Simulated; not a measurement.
Species: C3H4, charge 0, singlet. C3H4 (SMILES C1=CC1).
B3LYP-D3(BJ)/def2-TZVP minimum from the program:
```xyz
7

C     -0.0054     0.0051     0.8609
C     -0.0002    -0.6463    -0.4958
C      0.0065     0.6404    -0.5035
H      0.9023     0.0040     1.4624
H     -0.9206     0.0134     1.4509
H     -0.0016    -1.5779    -1.0322
H      0.0147     1.5655    -1.0509
```
Charge 0, spin multiplicity 1.

Atomisation energy term by term, kcal/mol (programs: the program). UHF or UKS for unpaired electrons; spin-orbit terms are left out. Correlated methods leave the cores frozen. Rows without X2C or -DK are non-relativistic. CBS(X,Y): correlation extrapolated as X^-3, Hartree-Fock from the larger set (Q,5: extrapolated as (X+1)exp(-9√X)). A bracket is a step between two methods taken in the basis named. 'core' is core correlation in cc-pwCVTZ, 'X2C' scalar relativity in cc-pVTZ-DK, both at CCSD(T). For partners of very few electrons the exact lower level stands in for a higher one.

| term | basis | kcal/mol |
|---|---|---|
| Hartree-Fock | CBS(cc-pVQZ,cc-pV5Z) | 498.12 |
| CCSD correlation | CBS(cc-pVQZ,cc-pV5Z) | 168.05 |
| (T) | CBS(cc-pVQZ,cc-pV5Z) | 12.34 |
| CCSDT(Q) - CCSD(T) | cc-pVDZ | 0.45 |
| core correlation | cc-pwCVTZ | 3.48 |
| scalar relativity | X2C, cc-pVTZ-DK | -0.53 |
| minus zero-point energy | B3LYP-D3(BJ)/def2-TZVP, harmonic | -35.06 |
| sum: D0 |  | 646.8 |
